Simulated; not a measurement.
Molecule: C₅H₆N, charge 1, multiplicity 1. It need not be the lowest isomer of its formula. 
Geometry from a B3LYP-D3(BJ)/def2-TZVP optimisation:
```xyz
12

N     -0.0016    -0.0002     1.3035
C      0.0017     0.0003    -1.4087
C      0.0024     1.1843     0.6638
C     -0.0040    -1.1845     0.6633
C     -0.0024    -1.2060    -0.7136
C      0.0042     1.2063    -0.7132
H      0.0030     0.0005    -2.4906
H      0.0041     2.0711     1.2801
H     -0.0072    -2.0716     1.2793
H     -0.0044    -2.1544    -1.2305
H      0.0074     2.1549    -1.2296
H     -0.0028    -0.0004     2.3175
```
Charge +1, spin multiplicity 1.

Total electronic energies in hartree. Cores are frozen in the correlated levels unless marked. Spin-orbit coupling is left out. Non-relativistic. CBS marks a two-point X^-3 extrapolation of the correlation energy; Hartree-Fock from the larger set. [CCSD(T)-MP2]/basis is that difference in the basis named.

```
level                                                     program  energy (Eh)
-------------------------------------------------  --------------  -----------
HF/STO-3G                                                 unnamed   -244.07827
HF/cc-pVDZ                                                unnamed   -247.09069
RI-HF/cc-pVQZ                                             unnamed   -247.16880
PBE-D4/def2-TZVPD                                 unnamed + dftd4   -248.43366
BLYP-D4/def2-TZVPD                                unnamed + dftd4   -248.66725
BLYP/def2-TZVPD                                           unnamed   -248.64621
revPBE-D4/def2-TZVPD                              unnamed + dftd4   -248.70789
r2SCAN/def2-TZVPD                                         unnamed   -248.59739
B3LYP-D3(BJ)/def2-TZVPD                           unnamed + dftd3   -248.76697
B3LYP-D4/def2-TZVPD                               unnamed + dftd4   -248.76355
PBE0-D4/def2-TZVP                                 unnamed + dftd4   -248.45273
PBE0/def2-TZVP                                            unnamed   -248.44504
BHLYP-D4/def2-TZVPD                               unnamed + dftd4   -248.60316
BHLYP/def2-TZVPD                                          unnamed   -248.59280
HSE06-D3(BJ)/def2-TZVPD                           unnamed + dftd3   -248.43868
B2GP-PLYP-D3(BJ)/def2-TZVPD                       unnamed + dftd3   -248.47870
B2GP-PLYP/def2-TZVPD                                      unnamed   -248.47256
B2PLYP/def2-TZVPD                                         unnamed   -248.52474
PBE-QIDH/def2-TZVPD                                       unnamed            …
MP2/6-31G                                                 unnamed   -247.50634
CCSD/cc-pVDZ                                              unnamed   -247.92791
CCSD(T)/6-31G*                                            unnamed   -247.91908
RI-MP2/CBS(cc-pVTZ,cc-pVQZ)+[CCSD(T)-MP2]/cc-pVDZ         unnamed    -248.3197
```

Complete the blanks.


- PBE-QIDH/def2-TZVPD, energy (Eh): -248.39743
